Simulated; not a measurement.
Job for the program: R-wB97M-V/def2-TZVPPD on H2O (SMILES O). Files ending in .json are basis or fitting sets from the Basis Set Exchange.

Input:
```yaml
crystal:
  periodic: [false, false, false]
  atoms:
    - {symbol: O, position_ang: [0.14541781, 0.25791158, 0.11241167]}
    - {symbol: H, position_ang: [-0.43692279, 0.42195430, 0.86624213]}
    - {symbol: H, position_ang: [-0.41687628, -0.13738397, -0.56120688]}
basis:
  gaussian:
    orbitals: def2-TZVPPD.json
hamiltonian:
  xc: {name: wB97M-V}
scf: {lower_state_search: off}
```

Program output:

```
WARN dft: RAYON_NUM_THREADS=2 ignored (pool sized by the plan → 2); use --threads N
Functional definition: wB97M-V
these checks for a lower state are left out or cut short: stability, starts, cluster_reference, orbital_swaps, neighbouring_geometries, increment
integrals: 0.01 GiB planned
302 factors; their error is unknown
integrals: 0.04 GiB planned
104 factors; integrals over basis functions are off by at most 2.9e-5 eV
mean field: 0.16 GiB planned
mean field evaluation 1: about -2076.7730 eV, gradient 4.4e1 eV
mean field evaluation 2: about -2076.0101 eV, gradient 5.1e1 eV
mean field evaluation 4: about -2079.9355 eV, gradient 2.8e-1 eV
mean field evaluation 8: about -2079.9382 eV, gradient 2.1e-2 eV
mean field -2079.93823031 eV, -76.4363201311 hartree, gradient 4.4e-6 eV, S^2 0.000000; 0 other end points of the search recorded, 0 dependent functions left out
reference -2079.93827764 eV, -76.4363218703 hartree; 5, 5 occupied and 69, 69 virtual orbitals, 302 factors
Total energy: -2079.93827764 eV, -76.4363218703 hartree
Checks for a lower state left out: stability, starts, cluster_reference, orbital_swaps, neighbouring_geometries, increment
```

The calculation finished and met its thresholds.

Cost: very roughly 0.9 core-seconds.
